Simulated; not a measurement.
Species: Se, charge 0, triplet.

Total energies in hartree. Radicals and triplets start from unrestricted determinants; spin-orbit coupling is neglected. Cores are frozen in correlated methods (noble-gas shells, and filled d and f shells in the p block). No relativity.

```csv
species,HF/aug-cc-pVTZ,CCSD(T)/aug-cc-pVTZ,HF/aug-cc-pVQZ,CCSD(T)/aug-cc-pVQZ,CCSDT(Q)/aug-cc-pVQZ
1: Se (triplet),-2399.87256,-2399.99685,-2399.87507,-2400.00782,-2400.00860
2: Se+ (quartet),-2399.55700,-2399.65040,-2399.55950,-2399.65737,-2399.65793
```

**Question.** Work out the first ionisation energy (Se+ (quartet) against Se (triplet)) in eV: take Hartree-Fock from aug-cc-pVQZ, extrapolate the CCSD(T) correlation energy as X^-3 (X = 3, 4), and add CCSDT(Q) - CCSD(T) in aug-cc-pVQZ. 1 hartree = 27.211 eV.

**Answer.** 
Species 1: correlation (64·(-0.13275) - 27·(-0.12429))/37 = -0.13892; step -0.00078; E1 = -2399.87507 + (-0.13892) + (-0.00078) = -2400.01477
Species 2: correlation (64·(-0.09787) - 27·(-0.09340))/37 = -0.10113; step -0.00056; E2 = -2399.55950 + (-0.10113) + (-0.00056) = -2399.66119
-1·E1 +1·E2 = 0.35358 hartree = 9.62 eV. Measured: 9.75 eV (NIST values in pymatgen's periodic table), between the lowest fine-structure levels. The composite differs from it by -0.13 eV; core, relativistic and spin-orbit terms are not in it. So large a gap may also come from another state or conformer, or from a fault of the table, which was not checked at its source.
